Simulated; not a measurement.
**Molecular dynamics of BH3S**

Input file:

```yaml
crystal:
  periodic: [false, false, false]
  atoms:
    - { symbol: B, position_ang: [-0.2021, 0.2453, 0.2307] }
    - { symbol: H, position_ang: [-0.1551, -0.1688, -1.2282] }
    - { symbol: S, position_ang: [0.5937, -0.8722, 1.2104] }
    - { symbol: H, position_ang: [0.4739, -0.4858, -0.5448] }
    - { symbol: H, position_ang: [-0.7104, 1.2815, 0.3319] }
magnetization:
  spin_polarized: true
basis:
  gaussian: { orbitals: def2-SVP }
hamiltonian:
  xc: r2scan
md:
  timestep: 0.5
  n_steps: 150
  ensemble: nve
  temperature: 100.0
  initial_velocities: maxwell_boltzmann
  seed: 105506
```

Run as:

```bash
$ dft run input.yaml --threads 1 --pin off --max-ram 2048MiB --backend cpu --events-out ev --progress --plain --runs-dir out
```

It starts from a rough guess of a transition structure, not a stationary point.

Output, in part (one step line in 6, the closing report, with atoms numbered from 0):

```
md step     0: t =     0.00 fs  T =   100.0 K  F+E_penalty+E_count = -11553.35840565 eV  E_kin = 0.038778 eV  conserved = -11553.31962765 eV  (30 SCF iters)
md step     6: t =     3.00 fs  T =   281.3 K  F+E_penalty+E_count = -11553.42947558 eV  E_kin = 0.109063 eV  conserved = -11553.32041241 eV  (33 SCF iters)
md step    12: t =     6.00 fs  T =   413.0 K  F+E_penalty+E_count = -11553.48040101 eV  E_kin = 0.160161 eV  conserved = -11553.32024014 eV  (32 SCF iters)
md step    18: t =     9.00 fs  T =   414.3 K  F+E_penalty+E_count = -11553.48036069 eV  E_kin = 0.160643 eV  conserved = -11553.31971727 eV  (33 SCF iters)
md step    24: t =    12.00 fs  T =   881.6 K  F+E_penalty+E_count = -11553.66237432 eV  E_kin = 0.341875 eV  conserved = -11553.32049931 eV  (32 SCF iters)
md step    30: t =    15.00 fs  T =  1172.1 K  F+E_penalty+E_count = -11553.77429400 eV  E_kin = 0.454526 eV  conserved = -11553.31976810 eV  (32 SCF iters)
md step    36: t =    18.00 fs  T =  1513.8 K  F+E_penalty+E_count = -11553.90704728 eV  E_kin = 0.587040 eV  conserved = -11553.32000694 eV  (33 SCF iters)
md step    42: t =    21.00 fs  T =  2141.0 K  F+E_penalty+E_count = -11554.15104849 eV  E_kin = 0.830234 eV  conserved = -11553.32081409 eV  (31 SCF iters)
md step    48: t =    24.00 fs  T =  2712.7 K  F+E_penalty+E_count = -11554.37265131 eV  E_kin = 1.051944 eV  conserved = -11553.32070742 eV  (30 SCF iters)
md step    54: t =    27.00 fs  T =  2982.4 K  F+E_penalty+E_count = -11554.47623725 eV  E_kin = 1.156504 eV  conserved = -11553.31973280 eV  (28 SCF iters)
md step    60: t =    30.00 fs  T =  3189.0 K  F+E_penalty+E_count = -11554.55678117 eV  E_kin = 1.236631 eV  conserved = -11553.32014987 eV  (28 SCF iters)
md step    66: t =    33.00 fs  T =  3352.3 K  F+E_penalty+E_count = -11554.62066880 eV  E_kin = 1.299940 eV  conserved = -11553.32072835 eV  (28 SCF iters)
md step    72: t =    36.00 fs  T =  3445.2 K  F+E_penalty+E_count = -11554.65672032 eV  E_kin = 1.335971 eV  conserved = -11553.32074929 eV  (28 SCF iters)
md step    78: t =    39.00 fs  T =  3416.7 K  F+E_penalty+E_count = -11554.64509177 eV  E_kin = 1.324940 eV  conserved = -11553.32015153 eV  (29 SCF iters)
md step    84: t =    42.00 fs  T =  3311.4 K  F+E_penalty+E_count = -11554.60361607 eV  E_kin = 1.284096 eV  conserved = -11553.31951968 eV  (30 SCF iters)
md step    90: t =    45.00 fs  T =  3340.3 K  F+E_penalty+E_count = -11554.61559837 eV  E_kin = 1.295297 eV  conserved = -11553.32030176 eV  (28 SCF iters)
md step    96: t =    48.00 fs  T =  3393.7 K  F+E_penalty+E_count = -11554.63689172 eV  E_kin = 1.316007 eV  conserved = -11553.32088459 eV  (30 SCF iters)
md step   102: t =    51.00 fs  T =  3375.4 K  F+E_penalty+E_count = -11554.62950791 eV  E_kin = 1.308901 eV  conserved = -11553.32060727 eV  (29 SCF iters)
md step   108: t =    54.00 fs  T =  3283.8 K  F+E_penalty+E_count = -11554.59320291 eV  E_kin = 1.273404 eV  conserved = -11553.31979892 eV  (29 SCF iters)
md step   114: t =    57.00 fs  T =  3253.0 K  F+E_penalty+E_count = -11554.58097426 eV  E_kin = 1.261430 eV  conserved = -11553.31954461 eV  (29 SCF iters)
md step   120: t =    60.00 fs  T =  3381.7 K  F+E_penalty+E_count = -11554.63185238 eV  E_kin = 1.311337 eV  conserved = -11553.32051510 eV  (29 SCF iters)
md step   126: t =    63.00 fs  T =  3490.7 K  F+E_penalty+E_count = -11554.67472329 eV  E_kin = 1.353607 eV  conserved = -11553.32111603 eV  (29 SCF iters)
md step   132: t =    66.00 fs  T =  3402.3 K  F+E_penalty+E_count = -11554.63968122 eV  E_kin = 1.319326 eV  conserved = -11553.32035551 eV  (30 SCF iters)
md step   138: t =    69.00 fs  T =  3314.8 K  F+E_penalty+E_count = -11554.60509986 eV  E_kin = 1.285421 eV  conserved = -11553.31967873 eV  (29 SCF iters)
md step   144: t =    72.00 fs  T =  3254.1 K  F+E_penalty+E_count = -11554.58146527 eV  E_kin = 1.261877 eV  conserved = -11553.31958789 eV  (30 SCF iters)
md step   150: t =    75.00 fs  T =  3347.4 K  F+E_penalty+E_count = -11554.61881727 eV  E_kin = 1.298036 eV  conserved = -11553.32078134 eV  (29 SCF iters)
Total energy: -11554.61883053 eV, -424.6244100201 hartree
Atom 0 at    -0.225657     0.375339     0.852489 Å, force     0.550194    -1.588009     0.968248 eV/Å
Atom 1 at     0.118177    -0.004205    -6.843115 Å, force     0.640992     0.491882     0.301359 eV/Å
Atom 2 at     0.631207    -0.921088     1.372600 Å, force    -0.447967     1.064229    -0.596320 eV/Å
Atom 3 at    -0.428460    -0.423905    -7.100323 Å, force    -0.640969    -0.491871    -0.301353 eV/Å
Atom 4 at    -1.021631     1.215352     0.675278 Å, force    -0.102249     0.523769    -0.371934 eV/Å
Dipole moment:    -0.166281     0.243139    -0.094228 e Å
```

The run went to its last step. The conserved energy stayed within 0.33 meV per atom of its start (net change -0.23 meV per atom), so the integration is sound. The system heated up, since it started high on the potential surface and ran downhill. A run of 0.075 ps of so small a system gives no equilibrium averages. The orbitals stay closed-shell, which can raise the energy where a bond breaks towards radicals; this wasn't checked here.

The step under study would form H2–H4 and break B1–H2, S3–H4. These pairs go: H2–H4 0.98 → 0.74 Å, B1–H2 1.52 → 7.71 Å, S3–H4 1.80 → 8.55 Å. In the last frame they stand as after the step (other bonds may differ from the relaxed reactants and products). Also parted: B1–H4 1.26 → 8.00 Å. It ends as BHS + H2. Pairs count as bonded within 1.25 times the sum of covalent radii (0.12 Å more for H–H).

Last frame:

```xyz
5
Properties=species:S:1:pos:R:3
B -0.226 0.375 0.853
H 0.118 -0.004 -6.843
S 0.631 -0.921 1.373
H -0.428 -0.424 -7.100
H -1.022 1.215 0.675
```

Time of the run: 3.1 min on 1 thread of Intel(R) Xeon(R) Platinum 8488C (Sapphire Rapids), on a shared host, peak memory 0.14 GiB.
